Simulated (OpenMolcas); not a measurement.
# triplet [AlH4]−: a chain of runs, part 2 of 2

OpenMolcas 26.06. The steps go on from the part before.

### Step 5. A single-point energy at SC-NEVPT2(2,2)/STO-3G (run 4)

step4.inp

```
* AlH4 NEVPT2
&GATEWAY
BasLib=$CurrDir
Coord
5
bohr
Al    -0.00274010    -0.00204090    -0.00001890
H      0.02430188    -0.03650951     3.07471669
H      2.89135656     0.02456644    -1.04479178
H     -1.46247795     2.52112142    -0.98292215
H     -1.45044039    -2.50713744    -1.04700276
Basis=STO-3G
Group=NoSym
&SEWARD
&RASSCF
FileOrb=$CurrDir/step2.RasOrb
Spin=3
Nactel=2 0 0
Inactive=8
Ras2=2
OrbListing=Nothing
OrbAppear=Compact
&CASPT2
SC-NEVPT2
Frozen=5
```

The basis set STO-3G is read from a file made from the Basis Set Exchange's data (not shown).

Run with:

```console
$ export MOLCAS_MEM=1860
$ pymolcas step4.inp > step4.log
```

What it wrote:

```text
--- Start Module: gateway ---

                                              &GATEWAY

                       available to each process: 1.9 GB of memory, 1 thread

 Basis Set     1 Label: AL.STO-3G
 Basis set is read from library:.
 basistype.tbl is not found

 Basis Set     2 Label: H.STO-3G
 Basis set is read from library:.
 basistype.tbl is not found

++    Symmetry information:
      ---------------------

                    Character Table for C1

                             E
                    a        1  x, y, xy, Rz, z, xz, Ry, yz, Rx, I
--

++    Basis set information:
      ----------------------

      Basis set label: AL.STO-3G.........

      Electronic valence basis set:
      ------------------
      Associated Effective Charge  13.000000 au
      Associated Actual Charge     13.000000 au
      Nuclear Model: Point charge

      Shell  nPrim  nBasis  Cartesian Spherical Contaminant
         s       9       3        X
         p       6       2        X

      Basis set label: H.STO-3G.........

      Electronic valence basis set:
      ------------------
      Associated Effective Charge   1.000000 au
      Associated Actual Charge      1.000000 au
      Nuclear Model: Point charge

      Shell  nPrim  nBasis  Cartesian Spherical Contaminant
         s       3       1        X
--

++    Molecular structure info:
      -------------------------

                    ************************************************
                    **** Cartesian Coordinates / bohr, angstrom ****
                    ************************************************

     Center  Label                x              y              z                     x              y              z
        1      AL1             -0.002740      -0.002041      -0.000019             -0.001450      -0.001080      -0.000010
        2      H2               0.024302      -0.036510       3.074717              0.012860      -0.019320       1.627070
        3      H3               2.891357       0.024566      -1.044792              1.530040       0.013000      -0.552880
        4      H4              -1.462478       2.521121      -0.982922             -0.773910       1.334120      -0.520140
        5      H5              -1.450440      -2.507137      -1.047003             -0.767540      -1.326720      -0.554050

                    ***************************************
                    *    InterNuclear Distances / bohr    *
                    ***************************************

               1 AL1           2 H2            3 H3            4 H4            5 H5
    1 AL1      0.000000
    2 H2       3.075048        0.000000
    3 H3       3.077020        5.019371        0.000000
    4 H4       3.076245        5.021596        5.019212        0.000000
    5 H5       3.076934        5.026673        5.026005        5.028682        0.000000

                    *******************************************
                    *    InterNuclear Distances / angstrom    *
                    *******************************************

               1 AL1           2 H2            3 H3            4 H4            5 H5
    1 AL1      0.000000
    2 H2       1.627245        0.000000
    3 H3       1.628289        2.656137        0.000000
    4 H4       1.627879        2.657314        2.656053        0.000000
    5 H5       1.628243        2.660001        2.659648        2.661064        0.000000
--

            Nuclear Potential Energy             18.09772628 au

--- Stop Module: gateway /rc=_RC_ALL_IS_WELL_ ---

--- Start Module: seward ---

                                              &SEWARD

                       available to each process: 1.9 GB of memory, 1 thread

               SEWARD will generate:
                  Multipole Moment integrals up to order  2
                  Kinetic Energy integrals
                  Nuclear Attraction integrals (point charge)
                  One-Electron Hamiltonian integrals
                  Velocity integrals
                  Orbital angular momentum around ( -0.0023  -0.0017  -0.0000 )
                  Velocity quadrupole around ( -0.0023  -0.0017  -0.0000 )
                  Two-Electron Repulsion integrals

                   Integrals are discarded if absolute value <: 1.00E-14
                   Integral cutoff threshold is set to       <: 1.00E-16

            Nuclear Potential Energy             18.09772628 au

      Basis set specifications :
      Symmetry species         a
      Basis functions           13

--- Stop Module: seward /rc=_RC_ALL_IS_WELL_ ---
--- Module seward spent 1 second ---

--- Start Module: rasscf ---

                                              &RASSCF

                       available to each process: 1.9 GB of memory, 1 thread

      Header of the ONEINT file:
      --------------------------

      OrdInt status: non-squared

      Cartesian coordinates in angstrom:
      -----------------------------------------------------
      No.  Label        X            Y            Z
      -----------------------------------------------------
       1   AL1       -0.00145000  -0.00108000  -0.00001000
       2   H2         0.01286000  -0.01932000   1.62707000
       3   H3         1.53004000   0.01300000  -0.55288000
       4   H4        -0.77391000   1.33412000  -0.52014000
       5   H5        -0.76754000  -1.32672000  -0.55405000
      -----------------------------------------------------
      Nuclear repulsion energy =   18.09772628

++    Wave function specifications:
      -----------------------------

      Number of closed shell electrons          16
      Number of electrons in active shells       2
      Max number of holes in RAS1 space          0
      Max nr of electrons in RAS3 space          0
      Number of inactive orbitals                8
      Number of active orbitals                  2
      Number of secondary orbitals               3
      Spin quantum number                      1.0
      State symmetry                             1
--

++    Orbital specifications:
      -----------------------

      Symmetry species                           1
                                                 a
      Frozen orbitals                            0
      Inactive orbitals                          8
      Active orbitals                            2
      RAS1 orbitals                              0
      RAS2 orbitals                              2
      RAS3 orbitals                              0
      Secondary orbitals                         3
      Deleted orbitals                           0
      Number of basis functions                 13
--

++    CI expansion specifications:
      ----------------------------

      Number of CSFs                             1
      Number of determinants                     1
      Number of root(s) required                 1
      Root chosen for geometry opt.              1
      CI root used                               1

      highest root included in the CI            1
      max. size of the explicit Hamiltonian      1
--

++    Optimization specifications:
      ----------------------------

      RASSCF algorithm: Conventional
      Maximum number of macro iterations       200
      Maximum number of SX iterations          100
      Threshold for RASSCF energy            1.000E-08
      Threshold for max MO rotation          1.000E-01
      Threshold for max BLB element          1.000E-04
      Level shift parameter                  5.000E-01
      Make Quasi-Newton update
--

      The MO-coefficients are taken from the file:
      step2.RasOrb
      Title: RASSCF average (pseudo-natural) orbitals

      Total molecular charge   -1.00

      ************************************************************************************************************************
      *                                            Wave function control section                                             *
      ************************************************************************************************************************

                                         RASSCF iterations: Energy and convergence statistics
                                         ----------------------------------------------------

          iter iter root      energy       change     param      element    value   shift minimum  type update hh:mm:ss
 Nr of preliminary CI iterations:   1
        1   1    2    1  -240.71368097    0.00E+00  -3.89E-07    6   9 1 -2.72E-07   0.43   0.00    SX    NO    0:00:00
        2   1    2    1  -240.71368097   -7.39E-13  -1.63E-07    6   9 1 -1.10E-07   0.43   0.00    SX    NO    0:00:00
        3   1    1    1  -240.71368097    8.53E-14   0.00E+00    6   9 1 -4.90E-08   0.43   0.00    SX    NO    0:00:00
        4   1    1    1  -240.71368097   -2.84E-13   0.00E+00    6   9 1 -4.90E-08   0.43   0.00    SX    NO    0:00:00
      Convergence after  4 iterations
        5   1    1    1  -240.71368097    5.68E-14   0.00E+00    6   9 1 -4.90E-08   0.43   0.00    SX    NO    0:00:00

      ************************************************************************************************************************
                                                      Wave function printout:
                       occupation of active orbitals, and spin coupling of open shells (u,d: Spin up or down)
      ************************************************************************************************************************

      Note: transformation to natural orbitals
      has been made, which may change the order of the CSFs.

      printout of CI-coefficients larger than  0.05 for root  1
      energy=    -240.713681
      conf/sym  11     Coeff  Weight
             1  uu   1.00000 1.00000

      Natural orbitals and occupation numbers for root  1
      sym 1:   1.000000   1.000000

      ************************************************************************************************************************
      *                                                    Final results                                                     *
      ************************************************************************************************************************

++    Final optimization conditions:
      ------------------------------

      Average CI energy                            -240.71368097
      RASSCF energy for state  1                   -240.71368097
      Super-CI energy                                 0.00000000
      RASSCF energy change                            0.00000000
      Max change in MO coefficients               0.000E+00
      Max non-diagonal density matrix element     0.000E+00
      Maximum BLB matrix element                 -4.898E-08
      (orbital pair   6,   9 in symmetry   1)
      Norm of electronic gradient            8.821E-08
--

      Final state energy(ies):
      ------------------------

::    RASSCF root number  1 Total energy:   -240.71368097
      Von Neumann Entropy (Root   1) =  1.00000

      Mulliken population analysis for root number:  1
      -----------------------------------------------

++    Molecular charges:
      ------------------

      Mulliken charges per centre
      ---------------------------

                AL1     H2      H3      H4      H5
      Total   12.6390  1.4512  1.4513  1.4515  1.0070

      N-E      0.3610 -0.4512 -0.4513 -0.4515 -0.0070

      Total electronic charge=   18.000000

      Total            charge=   -1.000000
--

      Expectation values of various properties for root number:  1
      -----------------------------------------------------------

++    Molecular properties:
      ---------------------

      Charge (e):
                      =   -1.0000
      Dipole Moment (debye):
      Origin of the operator (angstrom)=   -0.0012   -0.0009   -0.0000
                   X= -1.1202E+00               Y= -1.9363E+00               Z= -8.0338E-01           Total=  2.3768E+00
      Center of Charge (angstrom)
                     X=    0.23199854               Y=    0.40221507               Z=    0.16725035
      Quadrupole Moment (debye*angstrom):
      Origin of the operator (angstrom)=   -0.0012   -0.0009   -0.0000
                  XX= -1.8941E+01              XY=  1.8629E+00              XZ=  7.7637E-01              YY= -1.6805E+01
                  YZ=  1.3506E+00              ZZ= -1.9459E+01
      In traceless form (debye*angstrom)
                  XX= -8.0848E-01              XY=  2.7944E+00              XZ=  1.1646E+00              YY=  2.3947E+00
                  YZ=  2.0260E+00              ZZ= -1.5862E+00
--

      Mulliken spin population analysis for root number:  1
      ---------------------------------------------------

++    Molecular charges:
      ------------------

      Mulliken spin population per centre
      ---------------------------

                AL1     H2      H3      H4      H5
      Total    0.8558  0.0542  0.0539  0.0543  0.9818

      Total electronic spin=    2.000000
--

      Average orbitals are written to the RASORB file
      Natural orbitals for root   1 are written to the RASORB.1 file
      Spin density orbitals for root   1 are written to the SPDORB.1 file

--- Stop Module: rasscf /rc=_RC_ALL_IS_WELL_ ---

--- Start Module: caspt2 ---

                                              &CASPT2

                       available to each process: 1.9 GB of memory, 1 thread

 ###############################################################################
 ###    WARNING: User changed nr of frozen orbitals.                         ###
 ###############################################################################

++    Wave function specifications:
      -----------------------------

      Number of closed shell electrons           6
      Number of electrons in active shells       2
      Max number of holes in RAS1 space          0
      Max number of electrons in RAS3 space      0
      Number of inactive orbitals                3
      Number of active orbitals                  2
      Number of secondary orbitals               3
      Spin quantum number                      1.0
      State symmetry                             1
      Number of CSFs                             1
      Number of CASSCF root(s) available         1
      NEVPT2 state passed to geometry opt.       1
      A file JOBMIX will be created
      This is a high spin open shell RHF reference function
--

++    Orbital specifications:
      -----------------------

      Symmetry species                           1
                                                 a
      Frozen orbitals                            5
      Inactive orbitals                          3
      Active orbitals                            2
      Secondary orbitals                         3
      Deleted orbitals                           0
      Number of basis functions                 13
--

++    NEVPT2 specifications:
      ----------------------

      Type of calculation                        SS-NEVPT2
      Internal contraction for energies          partially and strongly contracted
                                                 (PC-NEVPT2 and SC-NEVPT2)
      Denominator threshold for SC-NEVPT2        1.00E-09
      Fock operator                              state-specific
      0th-order Hamiltonian                      DYALL
      IPEA shift                                 0.00
      Real shift                                 0.00
      Imaginary shift                            0.00
      The input orbitals will be transformed to quasi-canonical
--

--------------------------------------------------------------------------------
 Estimated memory requirements:
  POLY3 :                   250042
  RHS:                      250308
  SIGMA :                   250288
  PRPCTL:                        0
 Available workspace:    232492045

++ NEVPT2 computation for group   1

********************************************************************************
 Multi-State initialization phase begins for group   1
--------------------------------------------------------------------------------
********************************************************************************
 Compute H0 matrices for state    1
--------------------------------------------------------------------------------
--------------------------------------------------------------------------------
 H0 matrices have been computed.

********************************************************************************
  NEVPT2 EQUATION SOLUTION
--------------------------------------------------------------------------------
 ###############################################################################
 ###    Location: AixRd                                                      ###
 ###    File: LUCIEX                                                         ###
 ###    Premature abort while reading buffer from disk                       ###
 ###    End of file reached                                                  ###
 ###############################################################################

--- Stop Module: caspt2 /rc=-6 ---

.########################.
.# Non-zero return code #.
.########################.

    Timing: Wall=2.23 User=1.55 System=0.59
```

Run time: 2.5 s. Hardware: 1 thread of AMD EPYC 7R43 (Zen 3), shared host; peak memory 0.37 GiB.

The program stopped with an error.

### Step 6. The energy at MRCI(2,2)/STO-3G (run 5)

step5.input

```
&gateway
 baslib = $CurrDir
 coord
 5
 bohr
 Al    -0.00274010    -0.00204090    -0.00001890
 H      0.02430188    -0.03650951     3.07471669
 H      2.89135656     0.02456644    -1.04479178
 H     -1.46247795     2.52112142    -0.98292215
 H     -1.45044039    -2.50713744    -1.04700276
 basis = STO-3G
 group = NoSym

&seward

&rasscf
 fileorb = $CurrDir/step2.RasOrb
 spin = 3
 nactel = 2 0 0
 inactive = 8
 ras2 = 2
 orblisting = Nothing
 orbappear = Compact

&motra
 lumorb
 frozen = 5

&guga
 electrons = 8
 spin = 3
 inactive = 3
 active = 2
 ciall = 1

&mrci
 sdci
```

The basis set STO-3G is read from a file made from the Basis Set Exchange's data (not shown).

Run with:

```console
$ export MOLCAS_MEM=1860
$ pymolcas step5.input > step5.log
```

What it wrote (excerpt; [...] marks lines left out):

```text
--- Start Module: gateway ---
[...]
--- Stop Module: gateway /rc=_RC_ALL_IS_WELL_ ---
[...]
      Basis functions           13
[...]
      Number of active orbitals                  2
[...]
      Spin quantum number                      1.0
[...]
      Active orbitals                            2
[...]
      Number of CSFs                             1
[...]
      Number of root(s) required                 1
[...]
      Convergence after  4 iterations
[...]
      printout of CI-coefficients larger than  0.05 for root  1
      energy=    -240.713681
      conf/sym  11     Coeff  Weight
             1  uu   1.00000 1.00000
      Natural orbitals and occupation numbers for root  1
      sym 1:   1.000000   1.000000
      ************************************************************************************************************************
      *                                                    Final results                                                     *
[...]
::    RASSCF root number  1 Total energy:   -240.71368097
[...]
      Dipole Moment (debye):
      Origin of the operator (angstrom)=   -0.0012   -0.0009   -0.0000
                   X= -1.1202E+00               Y= -1.9363E+00               Z= -8.0338E-01           Total=  2.3768E+00
      Center of Charge (angstrom)
[...]
      *** WARNING: Default frozen orbitals is overwritten by user input.
      *** Default values:   2
[...]
--- Start Module: guga ---
[...]
--- Stop Module: guga /rc=_RC_ALL_IS_WELL_ ---
--- Start Module: mrci ---
[...]
       (But an ACPF correction will be computed)
       USE THE DEFAULT ACPF G-VALUE GFAC=  0.25000000000000000
[...]
                      CI ENERGY:  -240.76077766
[...]
                ACPF CORRECTION:    -0.00291733
[...]
      Total electronic charge=   18.000000
      Total            charge=   -1.000000
[...]
     ACPF CORRECTION:     -0.00291733
[...]
  CI State   1     Total energy:   -240.76077766     QDav:     -0.00397178     QACPF:     -0.00291733
[...]
--- Stop Module: mrci /rc=_RC_ALL_IS_WELL_ ---
[...]
```

Wall time 2.6 s (1 thread of AMD EPYC 7R43 (Zen 3), shared host); peak memory 0.37 GiB.

### Step 7. What came out

What follows sums up all 2 parts.

| quantity | value |
| --- | --- |
| run 1, UHF/STO-3G: total energy | -240.71390 Eh |
| run 1, UHF/STO-3G: HOMO energy (highest over α and β) | 10.56 eV |
| run 1, UHF/STO-3G: LUMO energy (lowest over α and β) | 11.11 eV |
| run 1, UHF/STO-3G: ⟨S²⟩ | 2.001 |
| run 2, CASSCF(2,2)/STO-3G: total energy | -240.71368 Eh |
| run 3, CASPT2(2,2)/STO-3G: total energy | -240.74468 Eh |
| run 5, MRCI(2,2)/STO-3G: total energy | -240.76078 Eh |
| run 4, SC-NEVPT2(2,2)/STO-3G | no result (crashed) |

In words: The HOMO (run 1, UHF/STO-3G) lies at positive energy, 10.56 eV: the electron is unbound at this level or held by a compact basis; values depend on the basis. Mulliken charges (run 2, CASSCF(2,2)/STO-3G) run from -0.45 on H4 to +0.36 on Al1. Mulliken charges (run 3, CASPT2(2,2)/STO-3G) of the CASSCF density run from -0.45 on H4 to +0.36 on Al1; they depend strongly on the basis. Mulliken charges (run 5, MRCI(2,2)/STO-3G) of the CASSCF density run from -0.45 on H4 to +0.36 on Al1; they depend strongly on the basis. 1 of the 5 runs did not end normally.
